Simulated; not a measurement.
Ligand exchange: MgH(OH) + C3H8S → MgH(SH) + C3H8O

Species: MgH(OH), singlet; C3H8S (1-propanethiol) `CCCS`, singlet; MgH(SH), singlet; C3H8O (1-propanol) `CCCO`, singlet. The partners trade OH for SH: Mg–OH and C–SH bonds give way to Mg–SH and C–OH.

Shapes, held fixed at every level: PBE0-D4/def2-TZVP. Flexible molecules stand in one conformer, not always the lowest. Programs: an electronic-structure code. Electronic energies: no zero-point or thermal term.

```
               level                    kind  ΔE (kJ/mol)  less CCSD(T)/def2-TZVPP
r2SCAN-D4/def2-TZVPP                meta-GGA        +20.1                     -1.0
 B3LYP-D4/def2-TZVPP           global hybrid        +23.6                     +2.5
  wB97M-V/def2-TZVPP  range-separated hybrid        +22.1                     +1.0
  wB97X-V/def2-TZVPP  range-separated hybrid        +20.3                     -0.8
   B2PLYP/def2-TZVPP           double hybrid        +23.0                     +1.9
      MP2/def2-TZVPP     perturbation theory        +32.0                    +10.9
  CCSD(T)/def2-TZVPP   coupled cluster or CI        +21.1                      0.0
```

The highest level, CCSD(T)/def2-TZVPP, gives ΔE = +21.1 kJ/mol; the levels span +20.1 to +32.0. The column of differences is taken from that level and isn't an error. No measured value is set beside it here. Outer-core shells of Mg are correlated in most correlated rows, in sets that cover them unevenly.

Timing: 28 timed runs behind this (inputs of 4 to 12 atoms) took 0.5 s to 2.4 min of wall time each (median 3.7 s), on 1 to 4 threads of various Arm Neoverse and Intel Xeon processors (where recorded). Some hosts were shared, so the times are rough. The program was a development build.
